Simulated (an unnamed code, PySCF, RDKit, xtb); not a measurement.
# NaSiC−: from the formula to a structure, part 2 of 2

Only the formula NaSiC− is given (charge -1). Aim: find the structure of lowest free energy at 298.15 K, then its properties.

xtb, the unnamed code and PySCF; isolated molecules. Earlier steps stand in the parts before.

**13. Frequencies after a tight-binding relaxation (GFN2-xTB)**

start.xyz

```xyz
3
c419a
C     -3.398061    -1.877909    -2.448549
Na    -4.755764    -3.029955    -3.769729
Si    -1.957871    -2.156042    -3.312059
```

Started as:

```
$ xtb start.xyz --gfn 2 --ohess tight --chrg -1
```

Output (excerpt; [...] marks lines left out):

```text
* xtb version 6.7.1
[...]
          :  # basis functions                  18          :
[...]
          :  # electrons                        10          :
[...]
          :  Hamiltonian                  GFN2-xTB          :
[...]
          :  net charge                         -1          :
          :  unpaired electrons                  0          :
[...]
   *** convergence criteria satisfied after 25 iterations ***
[...]
   *** GEOMETRY OPTIMIZATION CONVERGED AFTER 9 ITERATIONS ***
[...]
   *** convergence criteria satisfied after 3 iterations ***
[...]
         ::                     SUMMARY                     ::
         :::::::::::::::::::::::::::::::::::::::::::::::::::::
         :: total energy              -3.990423949608 Eh    ::
         :: gradient norm              0.000026382022 Eh/a0 ::
         :: HOMO-LUMO gap              1.092086718678 eV    ::
         ::.................................................::
         :: SCC energy                -4.038412010186 Eh    ::
         :: -> isotropic ES            0.154849964903 Eh    ::
         :: -> anisotropic ES          0.017218452216 Eh    ::
         :: -> anisotropic XC         -0.000839328637 Eh    ::
         :: -> dispersion             -0.001339493786 Eh    ::
         :: repulsion energy           0.047988060578 Eh    ::
         :: add. restraining           0.000000000000 Eh    ::
         :: total charge              -0.999999999987 e     ::
         :::::::::::::::::::::::::::::::::::::::::::::::::::::
[...]
         5        2.0000            0.0049632               0.1351 (HOMO)
         6                          0.0450975               1.2272 (LUMO)
[...]
     #   Z          covCN         q      C6AA      α(0)
     1   6          1.632    -0.508    49.897    11.480
     2  11          1.573    -0.094    79.441    28.844
     3  14          1.715    -0.398   227.874    32.087
[...]
molecular dipole:
                 x           y           z       tot (Debye)
 q only:        5.664       3.939       5.449
   full:        4.741       3.432       4.968      19.513
molecular quadrupole (traceless):
[...]
          | TOTAL ENERGY               -3.990423949294 Eh   |
          | TOTAL ENTHALPY             -3.981790526683 Eh   |
          | TOTAL FREE ENERGY          -4.012873779416 Eh   |
          | GRADIENT NORM               0.000025296260 Eh/α |
[...]
```

**14. Electronic excitations (TD-CAM-B3LYP/def2-SVPD)**

An in-house driver calls PySCF's response routines at TD-CAM-B3LYP/def2-SVPD; it has no typed input.

Output:

```text
coarse grid: 4336 points
cycle   1  E = -489.2672482717  dE =  1.535e-01  |g| = 8.036e-01  |ddm| = 1.904e+00
cycle   2  E = -487.0464597472  dE =  2.221e+00  |g| = 1.750e+00  |ddm| = 1.357e+01
cycle   3  E = -489.4645484480  dE = -2.418e+00  |g| = 2.952e-01  |ddm| = 1.331e+01
cycle   4  E = -489.5078952697  dE = -4.335e-02  |g| = 1.190e-01  |ddm| = 9.451e-01
cycle   5  E = -489.5134218771  dE = -5.527e-03  |g| = 1.795e-02  |ddm| = 2.066e-01
cycle   6  E = -489.5137151742  dE = -2.933e-04  |g| = 1.308e-02  |ddm| = 9.318e-02
cycle   7  E = -489.5138014343  dE = -8.626e-05  |g| = 8.160e-03  |ddm| = 4.798e-02
cycle   8  E = -489.5138353073  dE = -3.387e-05  |g| = 2.710e-03  |ddm| = 2.058e-02
cycle   9  E = -489.5138411486  dE = -5.841e-06  |g| = 3.518e-04  |ddm| = 1.097e-02
final grid: 34448 points
cycle  10  E = -489.5709554523  dE = -2.336e-06  |g| = 1.609e-03  |ddm| = 1.063e-02
cycle  11  E = -489.5709517992  dE =  3.653e-06  |g| = 3.702e-03  |ddm| = 6.670e-03
cycle  12  E = -489.5709563729  dE = -4.574e-06  |g| = 1.220e-04  |ddm| = 4.671e-03
cycle  13  E = -489.5709563996  dE = -2.670e-08  |g| = 4.746e-05  |ddm| = 5.892e-04
cycle  14  E = -489.5709564061  dE = -6.472e-09  |g| = 2.629e-05  |ddm| = 2.903e-04
cycle  15  E = -489.5709564090  dE = -2.900e-09  |g| = 1.040e-05  |ddm| = 2.538e-04
cycle  16  E = -489.5709564095  dE = -4.874e-10  |g| = 4.209e-06  |ddm| = 1.229e-04
converged SCF energy = -489.5709564095

Static polarisability (au): isotropic 159.824, principal 126.213 130.768 222.491

Singlet excitations
state   eV       nm        f      main configurations
  1   1.1681   1061.4   0.01141   H-1->L 0.89
  2   1.2473    994.0   0.00487   H->L 0.89
  3   1.9555    634.0   0.13669   H-2->L 0.81, H-1->L+2 0.14
  4   2.3558    526.3   0.00138   H-1->L+1 0.81
  5   2.4530    505.4   0.01868   H->L+1 0.81, H-1->L+2 0.09
  6   2.5339    489.3   0.02002   H->L+2 0.96
  7   2.7359    453.2   0.11485   H-1->L+2 0.41, H-2->L+1 0.38, H-2->L 0.09
  8   2.8900    429.0   0.07090   H-2->L+2 0.88

Triplet excitations (Tamm-Dancoff, eV): 1.0375 1.0544 1.2740
```

The roots found:

| excited state | energy (eV) | strength |
| --- | --- | --- |
| 1 | 1.168 | 0.0114 |
| 2 | 1.247 | 0.0049 |
| 3 | 1.956 | 0.1367 |
| 4 | 2.356 | 0.0014 |
| 5 | 2.453 | 0.0187 |
| 6 | 2.534 | 0.0200 |
| 7 | 2.736 | 0.1148 |
| 8 | 2.890 | 0.0709 |

**15. NMR shieldings (GIAO PBE0/pcSseg-1)**

An in-house driver calls PySCF's response routines at GIAO PBE0/pcSseg-1; it has no typed input.

Output:

```text
coarse grid: 4336 points
cycle   1  E = -489.1722015765  dE =  2.631e-01  |g| = 8.816e-01  |ddm| = 1.766e+00
cycle   2  E = -487.1112618239  dE =  2.061e+00  |g| = 1.745e+00  |ddm| = 4.200e+00
cycle   3  E = -489.3270013028  dE = -2.216e+00  |g| = 5.974e-01  |ddm| = 4.074e+00
cycle   4  E = -489.4337357788  dE = -1.067e-01  |g| = 2.558e-01  |ddm| = 6.009e-01
cycle   5  E = -489.4617559599  dE = -2.802e-02  |g| = 1.078e-01  |ddm| = 5.593e-01
cycle   6  E = -489.4652493462  dE = -3.493e-03  |g| = 3.797e-02  |ddm| = 1.509e-01
cycle   7  E = -489.4658014129  dE = -5.521e-04  |g| = 7.779e-03  |ddm| = 4.654e-02
cycle   8  E = -489.4658274979  dE = -2.608e-05  |g| = 1.003e-03  |ddm| = 1.571e-02
cycle   9  E = -489.4658280155  dE = -5.176e-07  |g| = 2.250e-04  |ddm| = 2.015e-03
final grid: 34448 points
cycle  10  E = -489.4843956078  dE =  7.808e-08  |g| = 5.164e-03  |ddm| = 8.688e-03
cycle  11  E = -489.4843115697  dE =  8.404e-05  |g| = 1.632e-02  |ddm| = 2.160e-02
cycle  12  E = -489.4844021942  dE = -9.062e-05  |g| = 1.915e-03  |ddm| = 1.769e-02
cycle  13  E = -489.4844031725  dE = -9.782e-07  |g| = 2.669e-04  |ddm| = 2.137e-03
cycle  14  E = -489.4844032106  dE = -3.812e-08  |g| = 7.434e-05  |ddm| = 6.734e-04
cycle  15  E = -489.4844032136  dE = -2.952e-09  |g| = 2.493e-05  |ddm| = 1.510e-04
cycle  16  E = -489.4844032141  dE = -5.716e-10  |g| = 4.538e-06  |ddm| = 1.007e-04
converged SCF energy = -489.4844032141

GIAO shielding tensors (ppm)
atom      isotropic    diamagn.    paramagn.     s11        s22        s33       span
  0 C      -92.282     255.072    -347.353   -299.664   -247.682    270.501    570.166
  1 Na     576.469     628.942     -52.473    551.233    558.954    619.220     67.986
  2 Si     150.660     886.153    -735.494   -212.202   -183.510    847.692   1059.894
```

Isotropic shieldings (absolute, not shifts):

| atoms | shielding (ppm) |
| --- | --- |
| C1 | -92.3 |
| Na2 | 576.5 |
| Si3 | 150.7 |

**16. One electron fewer at the same geometry (PBE0/def2-TZVPD)**

input.yaml

```yaml
crystal:
  periodic: [false, false, false]
  atoms:
    - {symbol: C, position_ang: [-3.398061, -1.877909, -2.448549]}
    - {symbol: Na, position_ang: [-4.755764, -3.029955, -3.769729]}
    - {symbol: Si, position_ang: [-1.957871, -2.156042, -3.312059]}
basis:
  gaussian: {orbitals: def2-TZVPD}
magnetization: {spin_polarized: true, initial_magnetization: 1}
hamiltonian: {xc: {name: PBE0}}
```

Started as:

```
$ dft run input.yaml --threads 2 --pin off --max-ram 4350MiB --events-out events.jsonl --progress --plain --runs-dir runs
```

Output:

```text
Warning: RAYON_NUM_THREADS=2 ignored (pool sized by the plan → 2); use --threads N
[... 2 set-up lines as earlier in the session ...]
  parameter a = 0.25
  parameter kappa = 0.804
  parameter beta = 0.06672455060314922
  exchange = (1 - a)*pbe_x(kappa = kappa, mu = beta*pi^2/3) + a*exact_x
  correlation = pbe_c(beta = beta)
800 factors; their error is unknown
mean field evaluation 1: about -13303.2385 eV, gradient 5.4e1 eV
mean field evaluation 2: about -13218.2294 eV, gradient 9.0e1 eV
mean field evaluation 4: about -13318.9089 eV, gradient 1.0e1 eV
mean field evaluation 8: about -13319.6426 eV, gradient 2.9e-1 eV
mean field evaluation 16: about -13319.6868 eV, gradient 3.9e-3 eV
mean field evaluation 32: about -13319.6868 eV, gradient 2.9e-5 eV
mean field -13319.68677582 eV, -489.4894606035 hartree, gradient 1.3e-5 eV, S^2 0.785773; 5 other end points of the search recorded, 0 dependent functions left out
reference -13319.68682257 eV, -489.4894623216 hartree; 16, 15 occupied and 99, 100 virtual orbitals, 800 factors
Total energy: -13319.68682257 eV, -489.4894623216 hartree
```

It took 6.6 s on 2 threads of Arm Neoverse V2, shared host.

Difference from the parent: 1.17 eV.

**17. The triplet at the same geometry (PBE0/def2-TZVPD)**

Changes to input.yaml since step 16:

```diff
@@ -7,4 +7,9 @@
 basis:
-  gaussian: {orbitals: def2-TZVPD}
-magnetization: {spin_polarized: true, initial_magnetization: 1}
-hamiltonian: {xc: {name: PBE0}}
+  gaussian:
+    orbitals: def2-TZVPD
+magnetization:
+  spin_polarized: true
+  initial_magnetization: 2
+total_charge: -1
+hamiltonian:
+  xc: {name: PBE0}
```

Started as:

```
$ dft run input.yaml --threads 2 --pin off --max-ram 4350MiB --events-out events.jsonl --progress --plain --runs-dir runs
```

Output (excerpt; [...] marks lines left out):

```text
Warning: RAYON_NUM_THREADS=2 ignored (pool sized by the plan → 2); use --threads N
[... 7 set-up lines as earlier in the session ...]
800 factors; their error is unknown
mean field evaluation 1: about -13318.3874 eV, gradient 1.6e1 eV
mean field evaluation 2: about -13303.5095 eV, gradient 4.7e1 eV
mean field evaluation 4: about -13320.1865 eV, gradient 1.4e0 eV
mean field evaluation 8: about -13320.2073 eV, gradient 1.2e-1 eV
mean field evaluation 16: about -13320.2451 eV, gradient 4.8e-3 eV
mean field evaluation 32: about -13320.2451 eV, gradient 5.9e-6 eV
mean field evaluation 64: about -13319.3944 eV, gradient 1.1e-1 eV
mean field -13320.24514012 eV, -489.5099801131 hartree, gradient 5.9e-6 eV, S^2 2.053376; 11 other end points of the search recorded, 0 dependent functions left out
reference -13320.24519074 eV, -489.5099819731 hartree; 17, 15 occupied and 98, 100 virtual orbitals, 800 factors
Total energy: -13320.24519074 eV, -489.5099819731 hartree
```

Wall time 16 s (2 threads of Arm Neoverse V2, shared host).

It lies 0.61 eV above the singlet.

**18. Stability of the closed-shell solution (PBE0/def2-SVP)**

run.py

```python
# CNaSi
from pyscf import gto, dft

mol = gto.M(
    atom=[
    ('C', (-3.398061, -1.877909, -2.448549)),
    ('Na', (-4.755764, -3.029955, -3.769729)),
    ('Si', (-1.957871, -2.156042, -3.312059)),
],
    basis='def2-svp',
    max_memory=3100,
    charge=-1,
    verbose=3,
)

calc0 = dft.RKS(mol, xc='pbe0')
calc0 = calc0.density_fit(auxbasis='def2-universal-jkfit')
calc0.max_cycle = 100
calc0.grids.level = 3
calc0.kernel()
if not calc0.converged:
    calc0 = calc0.newton().run(calc0.mo_coeff, calc0.mo_occ)

energy = calc0.e_tot
print('E = %.10f Eh' % energy)
mo_i, mo_e, stable_i, stable_e = calc0.stability(internal=True, external=True, return_status=True)
print('stable: internal', stable_i, 'external', stable_e)
```

Started as:

```
$ OMP_NUM_THREADS=2 python run.py
```

Output:

```text
converged SCF energy = -489.323229124699
E = -489.3232291247 Eh
<class 'pyscf.df.df_jk.DFRKS'> wavefunction is stable in the internal stability analysis
<class 'pyscf.df.df_jk.DFRKS'> wavefunction is stable in the real -> complex stability analysis
<class 'pyscf.df.df_jk.DFRKS'> wavefunction is stable in the RHF/RKS -> UHF/UKS stability analysis
stable: internal True external True
```

**19. Results**

The summary covers parts 1 to 2.

| quantity | value |
| --- | --- |
| lowest structure found | [C]1[Na][Si]1 ‡, singlet, Cs |
| next finalist | [Na][C][Si] ‡, triplet, 14.6 kcal/mol higher in G |
| share at equilibrium, among the finalists | 100.0 % |
| funnel | 4 starts, 2 minima at GFN2-xTB, 4 screening runs, 3 relaxed, 2 ranked |
| harmonic wavenumbers, lowest and highest (B3LYP-D4/def2-TZVPD) | 133 and 1004 cm⁻¹ |
| rotational constants, same geometry | 1.094, 0.1509, 0.1326 cm⁻¹ |
| HOMO energy (PBE0/def2-TZVPD) | -0.06 eV |
| LUMO energy (PBE0/def2-TZVPD) | 1.65 eV |
| HOMO–LUMO gap (to an unbound level, set by the basis) (PBE0/def2-TZVPD) | 1.71 eV |
| lowest excitation (TD-CAM-B3LYP/def2-SVPD) | 1.17 eV (f = 0.011) |
| strongest of the states computed, same level | 1.96 eV (f = 0.137) |
| lowest triplet excitation, same level, Tamm-Dancoff | 1.04 eV |
| vertical detachment energy | 1.17 eV |
| vertical triplet less singlet | +0.61 eV |

In words: The lowest structure found is `[C]1[Na][Si]1` ‡. The margin of 14.6 kcal/mol over the next finalist is beyond the usual error of the last level; it says nothing of structures that weren't ranked. B3LYP-D4/def2-TZVPD and MP2/def2-TZVPPD already put its bonding pattern lowest among the structures in one piece; HF/def2-TZVPPD favours the triplet [Na][C][Si] ‡. A large T1 diagnostic among the finalists warns that one reference determinant may not suffice. It concerns: the winner; the finalist [Na][C][Si] ‡ (triplet). In an anion, excitations above the detachment energy lie in the continuum and hang on the basis, so they needn't be bound states. Lowest found is not proven lowest: the search is finite, and each finalist counts with one conformer.

‡ marks the bonded skeleton alone, with all bonds drawn single: no Lewis structure was assigned that passes a check against the bond lengths.
